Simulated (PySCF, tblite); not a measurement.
# C₂H₃Al: bond homolysis

What do calculations give for the bond homolysis of C₂H₃Al (`C#[C][AlH2]`)?

Computed with tblite 0.8.0 and PySCF 2.14.0 and routines of our own; the level stands in each step. Atoms count from 0.

## (1) The starting structure

6 atoms, charge 0, multiplicity 1; geometry from: start built from the parent or by distance geometry.

## (2) Relaxing the molecule with GFN2-xTB

Job settings and geometry (Å):

```
{"job": {"kind": "relax", "xc": "GFN2-xTB", "basis": "xTB"}, "charge": 0, "multiplicity": 1}
C      1.851000     0.339800     0.108100
C      0.642700     0.089600     0.077200
Al    -1.241600    -0.339000     0.053400
H      2.871400     0.604400     0.107000
H     -2.268000     0.699100    -0.670900
H     -1.849100    -1.389900     1.055100
```

Run with:

```sh
OMP_NUM_THREADS=1 python redox_run.py task.json out
```

One launch serves the whole session: the jobs run in the order shown.

The log of the run:

```text
step      E/eV     max force
  0    -184.70499    2.147
  1    -184.65943    5.183
  2    -184.76689    0.814
  3    -184.78862    0.647
  4    -184.82375    0.458
  5    -184.82832    0.324
  6    -184.83208    0.157
  7    -184.83242    0.098
  8    -184.83305    0.097
  9    -184.83369    0.133
 10    -184.83461    0.171
 11    -184.83507    0.103
 12    -184.83524    0.041
 13    -184.83532    0.045
 14    -184.83546    0.073
 15    -184.83565    0.086
 16    -184.83581    0.054
 17    -184.83592    0.034
 18    -184.83603    0.048
 19    -184.83622    0.099
 20    -184.83649    0.131
 21    -184.83673    0.103
 22    -184.83685    0.040
 23    -184.83690    0.023
 24    -184.83694    0.036
 25    -184.83698    0.039
 26    -184.83701    0.021
 27    -184.83701    0.004
```

Along the way: (the energy doesn't fall at every step)

| step | energy from step 0 (eV) | largest force (eV/Å) |
| --- | --- | --- |
| 0 | 0.0000 | 2.1475 |
| 1 | 0.0456 | 5.1830 |
| 2 | -0.0619 | 0.8141 |
| 3 | -0.0836 | 0.6473 |
| 4 | -0.1188 | 0.4585 |
| 5 | -0.1233 | 0.3242 |
| 6 | -0.1271 | 0.1565 |
| 7 | -0.1274 | 0.0983 |
| 8 | -0.1281 | 0.0967 |
| 9 | -0.1287 | 0.1327 |
| 10 | -0.1296 | 0.1712 |
| 11 | -0.1301 | 0.1026 |
| 12 | -0.1302 | 0.0413 |
| 13 | -0.1303 | 0.0451 |
| 14 | -0.1305 | 0.0726 |
| 15 | -0.1307 | 0.0856 |
| 16 | -0.1308 | 0.0537 |
| 17 | -0.1309 | 0.0339 |
| 18 | -0.1310 | 0.0484 |
| 19 | -0.1312 | 0.0992 |
| 20 | -0.1315 | 0.1313 |
| 21 | -0.1317 | 0.1034 |
| 22 | -0.1319 | 0.0399 |
| 23 | -0.1319 | 0.0232 |
| 24 | -0.1319 | 0.0361 |
| 25 | -0.1320 | 0.0388 |
| 26 | -0.1320 | 0.0210 |
| 27 | -0.1320 | 0.0041 |

Close pairs (by a distance rule), those that changed most:

| bond | before (Å) | after (Å) | change (Å) |
| --- | --- | --- | --- |
| Al2–H4 | 1.630 | 1.550 | -0.080 |
| Al2–H5 | 1.574 | 1.550 | -0.023 |
| C0–C1 | 1.234 | 1.214 | -0.021 |
| C1–Al2 | 1.933 | 1.943 | +0.011 |
| C0–H3 | 1.054 | 1.056 | +0.002 |

The end geometry stands in the next job.

## (3) Harmonic vibrations with GFN2-xTB

Job settings and geometry (Å):

```
{"job": {"kind": "ir", "xc": "GFN2-xTB", "basis": "xTB"}, "charge": 0, "multiplicity": 1}
C      1.849506     0.357497     0.096622
C      0.658494     0.124496     0.115837
Al    -1.250020    -0.241712     0.139295
H      2.885844     0.559738     0.080361
H     -2.268142     0.597145    -0.674692
H     -1.869438    -1.393183     0.972440
```

The log of the run:

```text
mode    cm-1     km/mol
  1     139.8      0.27
  2     152.7      2.04
  3     455.3    115.35
  4     555.1     14.52
  5     652.7     70.04
  6     690.8     35.83
  7     703.8    121.11
  8     806.3    398.49
  9    1762.4    415.72
 10    1774.8    149.14
 11    2115.1     54.06
 12    3312.2      3.83
ZPE 78.482  H(298)-E 94.138  G(298)-E 11.088 kJ/mol  S 278.55 J/(mol K)
```

The strongest bands and the atoms that carry them (share of the mass-weighted mode):

| cm⁻¹ | km/mol | atoms |
| --- | --- | --- |
| 455 | 115.3 | H5 37 %, H4 37 %, C1 16 %, Al2 10 % |
| 653 | 70.0 | H5 29 %, H4 29 %, H3 22 % |
| 691 | 35.8 | H3 80 %, C0 18 % |
| 704 | 121.1 | H3 58 %, H4 13 %, H5 13 %, C0 12 % |
| 806 | 398.5 | H5 45 %, H4 45 % |
| 1762 | 415.7 | H5 53 %, H4 42 % |
| 1775 | 149.1 | H4 54 %, H5 44 % |
| 2115 | 54.1 | C1 55 %, C0 37 % |

## (4) Optimising the geometry at PBE0-D3(BJ)/def2-SVP

Settings changed since step 3:

```diff
@@ -1,2 +1,2 @@
-{"job": {"kind": "ir", "xc": "GFN2-xTB", "basis": "xTB"}, "charge": 0, "multiplicity": 1}
+{"job": {"xc": "PBE0", "basis": "def2-SVP", "d3": "d3bj", "grid": 1, "kind": "geom"}, "charge": 0, "multiplicity": 1}
 C      1.849506     0.357497     0.096622
```

The log of the run:

```text
step   0  E = -320.01229494  max force = 0.026278
step   1  E = -320.01384422  max force = 0.005218
step   2  E = -320.01401638  max force = 0.002346
step   3  E = -320.01421365  max force = 0.004525
step   4  E = -320.01440815  max force = 0.002352
step   5  E = -320.01457718  max force = 0.000528
step   6  E = -320.01458191  max force = 0.000287
optimisation converged
```

Run time: 5.1 s. Hardware: 1 thread of Arm Neoverse V2, shared host.

Relaxation path:

| step | energy from step 0 (eV) | largest force component (eV/Å) |
| --- | --- | --- |
| 0 | 0.0000 | 1.3513 |
| 1 | -0.0422 | 0.2683 |
| 2 | -0.0468 | 0.1206 |
| 3 | -0.0522 | 0.2327 |
| 4 | -0.0575 | 0.1209 |
| 5 | -0.0621 | 0.0272 |
| 6 | -0.0622 | 0.0148 |

Close pairs (by a distance rule), those that changed most:

| bond | before (Å) | after (Å) | change (Å) |
| --- | --- | --- | --- |
| Al2–H5 | 1.550 | 1.584 | +0.034 |
| Al2–H4 | 1.550 | 1.584 | +0.034 |
| C1–Al2 | 1.943 | 1.913 | -0.030 |
| C0–H3 | 1.056 | 1.076 | +0.020 |
| C0–C1 | 1.214 | 1.222 | +0.008 |

The next job starts from the end point, and lists it.

| at the end point | value |
| --- | --- |
| point group (found at 0.08 Å tolerance) | C2v |
| rotational constants (GHz, main isotopes) | 130.1, 4.733, 4.567 |
| dipole moment (D) | 0.63 |

## (5) Harmonic vibrations (C2H3Al): PBE0-D3(BJ)/def2-SVP

Job settings and geometry (Å):

```
{"job": {"xc": "PBE0", "basis": "def2-SVP", "d3": "d3bj", "grid": 2, "kind": "hessian"}, "charge": 0, "multiplicity": 1}
C      1.764032     0.514295     0.313255
C      0.598027     0.170884     0.186230
Al    -1.229108    -0.360460    -0.013918
H      2.789649     0.819293     0.430765
H     -2.168908     0.487550    -0.966097
H     -1.747921    -1.630210     0.778896
```

The log of the run:

```text
coarse grid: 5656 points
cycle   1  E = -319.9333355942  dE =  2.096e-02  |g| = 3.405e-01  |ddm| = 2.547e+00
cycle   2  E = -319.9226248072  dE =  1.071e-02  |g| = 3.913e-01  |ddm| = 8.032e-01
cycle   3  E = -319.9617301794  dE = -3.911e-02  |g| = 1.429e-01  |ddm| = 4.402e-01
cycle   4  E = -319.9671394957  dE = -5.409e-03  |g| = 2.561e-02  |ddm| = 1.266e-01
cycle   5  E = -319.9673407818  dE = -2.013e-04  |g| = 2.614e-03  |ddm| = 3.051e-02
cycle   6  E = -319.9673434779  dE = -2.696e-06  |g| = 2.049e-04  |ddm| = 4.458e-03
final grid: 50424 points
cycle   7  E = -320.0145951723  dE = -6.364e-06  |g| = 2.747e-03  |ddm| = 1.038e-02
cycle   8  E = -320.0145953046  dE = -1.323e-07  |g| = 2.714e-03  |ddm| = 6.269e-03
cycle   9  E = -320.0145976946  dE = -2.390e-06  |g| = 7.981e-05  |ddm| = 3.064e-03
cycle  10  E = -320.0145976962  dE = -1.565e-09  |g| = 3.041e-05  |ddm| = 1.396e-04
cycle  11  E = -320.0145976962  dE = -3.297e-12  |g| = 3.223e-05  |ddm| = 5.087e-05
cycle  12  E = -320.0145976965  dE = -2.772e-10  |g| = 1.636e-06  |ddm| = 2.452e-05
cycle  13  E = -320.0145976965  dE =  0.000e+00  |g| = 1.446e-07  |ddm| = 2.961e-06
converged SCF energy = -320.0145976965

mode    cm-1
  1     197.8
  2     202.5
  3     555.7
  4     586.8
  5     620.7
  6     730.7
  7     769.3
  8     787.6
  9    1957.4
 10    1963.2
 11    2127.6
 12    3466.9
ZPE 83.536  H(298)-E 98.429  G(298)-E 17.082 kJ/mol  S 272.84 J/(mol K)
```

Run time: 17 s. Hardware: 1 thread of Arm Neoverse V2, shared host; peak memory 0.84 GiB.

Zero-point energy 83.54 kJ/mol (xTB gave 78.48).

## (6) Single point (C2H3Al): M06-2X/def2-TZVP

Geometry: PBE0-D3(BJ)/def2-SVP.

Job settings and geometry (Å):

```
{"job": {"kind": "sp", "xc": "M06-2X", "basis": "def2-TZVP", "grid": 3}, "charge": 0, "multiplicity": 1}
C      1.764032     0.514295     0.313255
C      0.598027     0.170884     0.186230
Al    -1.229108    -0.360460    -0.013918
H      2.789649     0.819293     0.430765
H     -2.168908     0.487550    -0.966097
H     -1.747921    -1.630210     0.778896
```

The log of the run:

```text
coarse grid: 24128 points
cycle   1  E = -320.3179961812  dE =  6.414e-02  |g| = 3.240e-01  |ddm| = 2.325e+00
cycle   2  E = -320.3233694390  dE = -5.373e-03  |g| = 2.981e-01  |ddm| = 5.408e-01
cycle   3  E = -320.3439343086  dE = -2.056e-02  |g| = 9.744e-02  |ddm| = 3.111e-01
cycle   4  E = -320.3460987930  dE = -2.164e-03  |g| = 3.162e-02  |ddm| = 7.817e-02
cycle   5  E = -320.3463580108  dE = -2.592e-04  |g| = 2.826e-03  |ddm| = 3.005e-02
cycle   6  E = -320.3463600633  dE = -2.052e-06  |g| = 5.836e-04  |ddm| = 4.035e-03
final grid: 76840 points
cycle   7  E = -320.3460340426  dE = -4.251e-06  |g| = 7.329e-04  |ddm| = 2.060e-02
cycle   8  E = -320.3460340654  dE = -2.283e-08  |g| = 7.278e-04  |ddm| = 2.122e-03
cycle   9  E = -320.3460341746  dE = -1.092e-07  |g| = 2.852e-04  |ddm| = 5.218e-04
cycle  10  E = -320.3460341963  dE = -2.177e-08  |g| = 3.694e-05  |ddm| = 2.178e-04
cycle  11  E = -320.3460341968  dE = -4.537e-10  |g| = 1.154e-05  |ddm| = 5.179e-05
converged SCF energy = -320.3460341968
```

Wall time 5.2 s (1 thread of Arm Neoverse V2, shared host); peak memory 0.51 GiB.

## (7) Geometry optimisation with GFN2-xTB

This step treats C2H2Al radical, labelled `C#[C][AlH]` (the label fixes atoms and charge, not where charge and spin sit).

Job settings and geometry (Å):

```
{"job": {"kind": "relax", "xc": "GFN2-xTB", "basis": "xTB"}, "charge": 0, "multiplicity": 2}
C      1.780300     0.508200     0.308000
C      0.587300     0.179500     0.163200
Al    -1.211700    -0.368100    -0.010700
H      2.787200     0.833900     0.410200
H     -1.751100    -1.634100     0.790200
```

The log of the run:

```text
step      E/eV     max force
  0    -168.91070    4.086
  1    -168.75022    8.886
  2    -168.99653    0.659
  3    -168.99968    0.181
  4    -169.00105    0.159
  5    -169.00178    0.146
  6    -169.00225    0.072
  7    -169.00250    0.074
  8    -169.00283    0.106
  9    -169.00316    0.124
 10    -169.00345    0.077
 11    -169.00367    0.057
 12    -169.00387    0.072
 13    -169.00405    0.080
 14    -169.00422    0.056
 15    -169.00437    0.049
 16    -169.00452    0.064
 17    -169.00464    0.071
 18    -169.00469    0.036
 19    -169.00470    0.013
 20    -169.00470    0.014
 21    -169.00471    0.030
 22    -169.00474    0.060
 23    -169.00480    0.099
 24    -169.00494    0.133
 25    -169.00513    0.089
 26    -169.00516    0.042
 27    -169.00518    0.024
 28    -169.00518    0.004
```

Relaxation path: (the energy doesn't fall at every step)

| step | energy from step 0 (eV) | largest force (eV/Å) |
| --- | --- | --- |
| 0 | 0.0000 | 4.0863 |
| 1 | 0.1605 | 8.8863 |
| 2 | -0.0858 | 0.6593 |
| 3 | -0.0890 | 0.1814 |
| 4 | -0.0904 | 0.1587 |
| 5 | -0.0911 | 0.1456 |
| 6 | -0.0916 | 0.0720 |
| 7 | -0.0918 | 0.0741 |
| 8 | -0.0921 | 0.1060 |
| 9 | -0.0925 | 0.1243 |
| 10 | -0.0927 | 0.0775 |
| 11 | -0.0930 | 0.0570 |
| 12 | -0.0932 | 0.0722 |
| 13 | -0.0934 | 0.0796 |
| 14 | -0.0935 | 0.0556 |
| 15 | -0.0937 | 0.0493 |
| 16 | -0.0938 | 0.0642 |
| 17 | -0.0939 | 0.0708 |
| 18 | -0.0940 | 0.0361 |
| 19 | -0.0940 | 0.0127 |
| 20 | -0.0940 | 0.0136 |
| 21 | -0.0940 | 0.0303 |
| 22 | -0.0940 | 0.0596 |
| 23 | -0.0941 | 0.0988 |
| 24 | -0.0942 | 0.1329 |
| 25 | -0.0944 | 0.0889 |
| 26 | -0.0945 | 0.0419 |
| 27 | -0.0945 | 0.0242 |
| 28 | -0.0945 | 0.0041 |

Close pairs (by a distance rule), those that changed most:

| bond | before (Å) | after (Å) | change (Å) |
| --- | --- | --- | --- |
| C1–Al2 | 1.889 | 1.964 | +0.076 |
| C0–C1 | 1.246 | 1.213 | -0.033 |
| C0–H3 | 1.063 | 1.056 | -0.007 |
| Al2–H4 | 1.592 | 1.592 | -0.000 |

The end geometry stands in the next job.

## (8) Harmonic vibrations with GFN2-xTB

Job settings and geometry (Å):

```
{"job": {"kind": "ir", "xc": "GFN2-xTB", "basis": "xTB"}, "charge": 0, "multiplicity": 2}
C      1.800924     0.539321     0.298524
C      0.648673     0.172701     0.198026
Al    -1.219998    -0.401064     0.005270
H      2.803887     0.858578     0.386636
H     -1.841563    -1.650029     0.772401
```

The log of the run:

```text
mode    cm-1     km/mol
  1      92.9      5.07
  2     106.7      9.57
  3     307.1     52.30
  4     550.7     70.54
  5     679.1     15.25
  6     679.9     18.66
  7    1552.7    329.81
  8    2107.9     37.61
  9    3303.5      9.90
ZPE 56.108  H(298)-E 72.108  G(298)-E -14.615 kJ/mol  S 290.87 J/(mol K)
```

The strongest bands and the atoms that carry them (share of the mass-weighted mode):

| cm⁻¹ | km/mol | atoms |
| --- | --- | --- |
| 107 | 9.6 | C1 69 %, C0 16 %, H3 10 % |
| 307 | 52.3 | H4 84 % |
| 551 | 70.5 | Al2 48 %, C0 25 %, C1 21 % |
| 679 | 15.2 | H3 79 %, C0 19 % |
| 680 | 18.7 | H3 79 %, C0 19 % |
| 1553 | 329.8 | H4 96 % |
| 2108 | 37.6 | C1 54 %, C0 37 % |
| 3304 | 9.9 | H3 87 %, C0 12 % |

## (9) Relaxing the molecule at PBE0-D3(BJ)/def2-SVP

This step treats C₂H₂Al radical, labelled `C#[C][AlH]` (the label fixes atoms and charge, not where charge and spin sit).

Job settings and geometry (Å):

```
{"job": {"xc": "PBE0", "basis": "def2-SVP", "d3": "d3bj", "grid": 1, "kind": "geom"}, "charge": 0, "multiplicity": 2}
C      1.800924     0.539321     0.298524
C      0.648673     0.172701     0.198026
Al    -1.219998    -0.401064     0.005270
H      2.803887     0.858578     0.386636
H     -1.841563    -1.650029     0.772401
```

The log of the run:

```text
step   0  E = -319.37874314  max force = 0.031508
step   1  E = -319.37997069  max force = 0.004107
step   2  E = -319.38049485  max force = 0.001777
step   3  E = -319.38055221  max force = 0.000411
step   4  E = -319.38055479  max force = 0.000307
optimisation converged
```

Wall time 4.6 s (1 thread of Arm Neoverse V2, shared host).

The steps of the relaxation:

| step | energy from step 0 (eV) | largest force component (eV/Å) |
| --- | --- | --- |
| 0 | 0.0000 | 1.6202 |
| 1 | -0.0334 | 0.2112 |
| 2 | -0.0477 | 0.0914 |
| 3 | -0.0492 | 0.0211 |
| 4 | -0.0493 | 0.0158 |

Distances of close pairs at the start and the end, largest changes first:

| bond | before (Å) | after (Å) | change (Å) |
| --- | --- | --- | --- |
| C1–Al2 | 1.964 | 1.917 | -0.047 |
| C0–H3 | 1.056 | 1.076 | +0.020 |
| C0–C1 | 1.213 | 1.224 | +0.011 |
| Al2–H4 | 1.592 | 1.601 | +0.009 |

The end geometry stands in the next job.

| at the end point | value |
| --- | --- |
| point group (found at 0.08 Å tolerance) | Cs |
| rotational constants (GHz, main isotopes) | 275.8, 4.891, 4.806 |
| dipole moment (D) | 0.67 |
| ⟨S²⟩ | 0.752 |

## (10) Harmonic vibrations (C₂H₂Al radical, C#[C][AlH]): PBE0-D3(BJ)/def2-SVP

Job settings and geometry (Å):

```
{"job": {"xc": "PBE0", "basis": "def2-SVP", "d3": "d3bj", "grid": 2, "kind": "hessian"}, "charge": 0, "multiplicity": 2}
C      1.783989     0.509499     0.313041
C      0.628348     0.114000     0.232819
Al    -1.214612    -0.343061    -0.033889
H      2.803888     0.843505     0.396576
H     -1.809572    -1.604212     0.752212
```

The log of the run:

```text
coarse grid: 5040 points
cycle   1  E = -319.2890936674  dE =  1.198e-01  |g| = 2.568e-01  |ddm| = 1.783e+00
cycle   2  E = -319.2741956346  dE =  1.490e-02  |g| = 3.053e-01  |ddm| = 6.901e-01
cycle   3  E = -319.3303602691  dE = -5.616e-02  |g| = 7.310e-02  |ddm| = 3.502e-01
cycle   4  E = -319.3327562086  dE = -2.396e-03  |g| = 3.314e-02  |ddm| = 8.151e-02
cycle   5  E = -319.3334169032  dE = -6.607e-04  |g| = 3.122e-03  |ddm| = 3.708e-02
cycle   6  E = -319.3334282920  dE = -1.139e-05  |g| = 5.767e-04  |ddm| = 8.026e-03
cycle   7  E = -319.3334288772  dE = -5.852e-07  |g| = 1.808e-04  |ddm| = 1.864e-03
final grid: 45056 points
cycle   8  E = -319.3805619405  dE = -6.188e-06  |g| = 1.995e-03  |ddm| = 7.687e-03
cycle   9  E = -319.3805615801  dE =  3.604e-07  |g| = 2.147e-03  |ddm| = 4.648e-03
cycle  10  E = -319.3805645380  dE = -2.958e-06  |g| = 4.379e-04  |ddm| = 2.496e-03
cycle  11  E = -319.3805646417  dE = -1.036e-07  |g| = 1.036e-04  |ddm| = 4.175e-04
cycle  12  E = -319.3805646503  dE = -8.586e-09  |g| = 2.671e-05  |ddm| = 1.266e-04
cycle  13  E = -319.3805646536  dE = -3.362e-09  |g| = 1.564e-05  |ddm| = 1.098e-04
cycle  14  E = -319.3805646552  dE = -1.555e-09  |g| = 5.179e-06  |ddm| = 1.056e-04
cycle  15  E = -319.3805646553  dE = -1.402e-10  |g| = 1.485e-06  |ddm| = 3.516e-05
cycle  16  E = -319.3805646553  dE = -8.356e-12  |g| = 5.342e-07  |ddm| = 8.086e-06
converged SCF energy = -319.3805646553

mode    cm-1
  1     190.1
  2     206.8
  3     568.4
  4     604.9
  5     714.1
  6     766.2
  7    1863.8
  8    2104.8
  9    3465.3
ZPE 62.711  H(298)-E 76.983  G(298)-E -5.902 kJ/mol  S 278.00 J/(mol K)
```

It took 23 s on 1 thread of Arm Neoverse V2, shared host; peak memory 0.79 GiB.

Zero-point energy 62.71 kJ/mol (xTB gave 56.11).

(Continued in part 2 of 3.)
